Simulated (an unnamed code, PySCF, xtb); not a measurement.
Protons, H atoms and electrons added to or taken from CCO. Isolated molecules, 0 K electronic values unless said otherwise. One relaxed conformer stands for each flexible species; it need not be the lowest. Strings in code marks are SMILES.

Quantity: electronic energy of isomers of C2H5O (charge -1) relative to `CC[O-]`, in kcal/mol. Levels without diffuse functions put anions too high.

Level 1: frozen-core CCSD(T)/aug-cc-pVTZ // B3LYP-D3(BJ)/def2-TZVPD (unnamed code)
Level 2: PBE-D3(BJ)/def2-TZVPD // B3LYP-D3(BJ)/def2-TZVPD (PySCF)
Level 3: HF/aug-cc-pVTZ // B3LYP-D3(BJ)/def2-TZVPD (unnamed code)
Level 4: GFN2-xTB (xtb)

```csv
species,level 2,level 3,level 4
`C[CH-]O` (C–C–O–H torsion 120°) (not the most acidic site),38.4,35.9,42.9
`[CH2-]CO` (not the most acidic site),23.7,25.0,42.8
```

### Question
What does level 1 give for each?

### Answer

- `C[CH-]O` (C–C–O–H torsion 120°) (not the most acidic site): 34.6
- `[CH2-]CO` (not the most acidic site): 20.9
